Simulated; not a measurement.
Input file:

```yaml
crystal:
  periodic: [false, false, false]
  atoms:
    - {symbol: C, position_ang: [0.000000, 0.000000, 0.000000]}
    - {symbol: Li, position_ang: [0.000000, 0.000000, 3.127000]}
basis:
  gaussian: {orbitals: def2-mTZVP, fitting: {mean_field: def2-universal-jkfit}}
total_charge: 1
magnetization: {spin_polarized: true, initial_magnetization: 0}
hamiltonian: {xc: hf}
scf: {lower_state_search: off}
output: {forces: true, orbitals: {seedname: orbitals}}
```

```sh
$ dft run in.yaml --threads 1 --pin off --events-out ev --progress --plain --max-ram 2393MiB
```

Output:

```
these checks for a lower state are left out or cut short: stability, starts, cluster_reference, orbital_swaps, neighbouring_geometries, increment
126 factors; integrals over basis functions are off by at most 1.2e0 eV
mean field evaluation 1: about -1220.3399 eV, gradient 7.8e0 eV
mean field evaluation 2: about -1220.7119 eV, gradient 1.1e0 eV
mean field evaluation 4: about -1220.7191 eV, gradient 6.1e-4 eV
mean field -1220.71906634 eV, -44.8605982548 hartree, gradient 1.7e-6 eV, S^2 0.000000; 0 other end points of the search recorded, 0 dependent functions left out
the calculation of the forces begins
reference -1220.71906634 eV, -44.8605982548 hartree; 4, 4 occupied and 23, 23 virtual orbitals, 126 factors
Total energy: -1220.71906634 eV, -44.8605982548 hartree
Atom 0 at     0.000000     0.000000     0.000000 Å, force     0.000000    -0.000000     0.481468 eV/Å
Atom 1 at     0.000000     0.000000     3.127000 Å, force    -0.000000     0.000000    -0.481468 eV/Å
Dipole moment:     0.000000    -0.000000     1.855777 e Å
Checks for a lower state left out: stability, starts, cluster_reference, orbital_swaps, neighbouring_geometries, increment
```

Forces (eV/Å):
```
C    0.000  0.000  0.481
Li   0.000  0.000 -0.481
```

Ran on 1 thread of Arm Neoverse V1, shared host: 0.09 s wall, 0.21 GiB peak host memory.
